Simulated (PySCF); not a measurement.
Several orderings of computed values.

All species are isolated and taken at one optimised geometry, non-relativistic unless stated. Electronic properties by PySCF.

Dipoles, sizes and rotational constants follow the conformer. The torsions of the flexible species, by atom-mapped SMILES:
- `[CH2:1]=[CH:2][Se:3][CH3:4]`: C1–C2–Se3–C4 -1°
- `[SiH3:1][CH2:2][CH2:3][Br:4]`: Si1–C2–C3–Br4 180°
- `[O:1]=[C:2]([OH:3])[C:4]1[CH2:5][CH:6]=[CH:7][O:8]1`: O1–C2–C4–C5 -1°, H–O3–C2–O1 0°
- `[O:1]=[C:2]([OH:3])[C@@H:4]1[CH:5][CH:6]=[CH:7][O:8]1`: O1–C2–C4–C5 -84°, H–O3–C2–O1 0°
- `[N:1]#[C:2][BH2-:3][PH2+:4][F:5]`: C2–B3–P4–F5 -179°

Problem. Rank by HOMO energy, highest first (B3LYP/def2-SVPD at PBE0-D3(BJ)/def2-SVP geometries).
A. `C[SiH](C)Br` (C2H7BrSi)
B. `CCl` (CH3Cl)
C. `CO[Se]OC` (C2H6O2Se)
D. `CC#C[SiH3]` (C3H6Si)
E. `[SiH3]CCBr` (C2H7BrSi)
F. `C=C[Se]C` (C3H6Se)

Solution. F (-5.87 eV), C (-6.28 eV), D (-7.47 eV), E (-7.65 eV), A (-7.84 eV), B (-8.28 eV).

Problem. By how much do the two ends of that ranking differ?

Solution. By 2.41 eV, between `C=C[Se]C` and `CCl` (CH3Cl).

Problem. Rank by smallest rotational constant, highest first (PBE0-D3(BJ)/def2-SVP).
A. `[H][Si](C)(C)Br`
B. `O=C(O)[C]1CC=CO1` [radical]
C. `N#C[BH2-][PH2+]F`
D. `O=C(O)[C@@H]1[CH]C=CO1` [radical]
E. `C=C[Se]C`
F. `[SiH3]CCBr`

Solution. E (2.607 GHz), C (1.742 GHz), A (1.586 GHz), D (1.475 GHz), B (1.221 GHz), F (0.941 GHz).

Problem. By how much do the two ends of that ranking differ?

Solution. By 1.666 GHz, between `C=C[Se]C` and `[SiH3]CCBr`.

Problem. Rank by electronic spatial extent ⟨r²⟩ about the centre of nuclear charge, highest first (B3LYP/def2-SVPD at PBE0-D3(BJ)/def2-SVP geometries).
A. `C([SiH3])#CC` (C3H6Si)
B. `[SiH3]CCBr` (C2H7BrSi)
C. `CCl` (CH3Cl)
D. `C=C[Se]C` (C3H6Se)
E. `C[SiH](C)Br` (C2H7BrSi)

Solution. B (1132 bohr²), E (774 bohr²), A (614 bohr²), D (492 bohr²), C (132 bohr²).

Problem. Rank by HOMO–LUMO gap, highest first (B3LYP/def2-SVPD at PBE0-D3(BJ)/def2-SVP geometries).
A. `CC#C[SiH3]` (C3H6Si)
B. `[SiH3]CCBr` (C2H7BrSi)
C. `CO[Se]OC` (C2H6O2Se)
D. `[Se](C)C=C` (C3H6Se)
E. `C[SiH](C)Br` (C2H7BrSi)
F. `ClC` (CH3Cl)

Solution. F (8.36 eV), E (7.87 eV), A (7.46 eV), B (6.97 eV), D (5.65 eV), C (5.02 eV).

Problem. Rank by static isotropic polarisability, highest first (B3LYP/def2-SVPD at PBE0-D3(BJ)/def2-SVP geometries).
A. `C=C[Se]C` (C3H6Se)
B. `CCl` (CH3Cl)
C. `CO[Se]OC` (C2H6O2Se)
D. `CC#C[SiH3]` (C3H6Si)
E. `[SiH3]CCBr` (C2H7BrSi)
F. `C[SiH](C)Br` (C2H7BrSi)

Solution. E (78.8 au), F (74.6 au), A (68.0 au), D (66.5 au), C (64.9 au), B (29.5 au).

Problem. Give the two extremes of that set as polarisability volumes in Å³.

Solution. `CCl` (CH3Cl): 4.37 Å³; `[SiH3]CCBr`: 11.67 Å³.

Problem. Rank by lowest singlet excitation, highest first (TDDFT B3LYP/def2-SVPD at PBE0-D3(BJ)/def2-SVP geometries).
A. `[SiH3]CCBr` (C2H7BrSi)
B. `CO[Se]OC` (C2H6O2Se)
C. `CCl` (CH3Cl)
D. `C=C[Se]C` (C3H6Se)
E. `[H][Si](C)(C)Br` (C2H7BrSi)

Solution. C (7.16 eV), E (6.79 eV), A (5.84 eV), D (4.60 eV), B (3.74 eV).

Problem. By how much do the two ends of that ranking differ?

Solution. By 3.42 eV, between `CCl` (CH3Cl) and `CO[Se]OC`.

Wall-clock times: TDDFT B3LYP/def2-SVPD (6 runs, 5 to 11 atoms), 3.1 to 47 s each; PBE0-D3(BJ)/def2-SVP geometry optimisation (6 runs, 9 to 13 atoms), 17 to 97 s each. They ran on one thread of various Arm Neoverse and Intel Xeon processors (where recorded). The times give a sense of scale, and aren't a controlled comparison. Some hosts were shared with other jobs.
